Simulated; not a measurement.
Input file:

```yaml
crystal:
  periodic: [false, false, false]
  atoms:
    - {symbol: O, position_ang: [0.000000, 0.000000, 0.000000]}
    - {symbol: F, position_ang: [0.000000, 0.000000, 3.204000]}
basis:
  gaussian: {orbitals: def2-SVP, fitting: {mean_field: def2-universal-jkfit}}
total_charge: 1
magnetization: {spin_polarized: false, initial_magnetization: 1}
correlation: {method: ccsdt_q_b, electrons: all}
output: {forces: true}
```

```sh
$ dft run in.yaml --threads 1 --pin off --events-out ev --progress --plain --max-ram 2393MiB
```

(1) One thing in this input was set wrong on purpose, beside settings that are merely unusual. What is the gravest fault, and what does the program do?

## Answers

(1) Multiplicity of wrong parity. How the run ends: refused.
```
Error: a molecule whose nuclei and cores have a total charge of 17 cannot have a net charge of 1 together with 1 unpaired electrons
```

Run time: the calculation behind this (2 atoms in its input) lasted 0.03 s of wall time on one thread of Arm Neoverse V1. The host was shared, and the program was a development build.
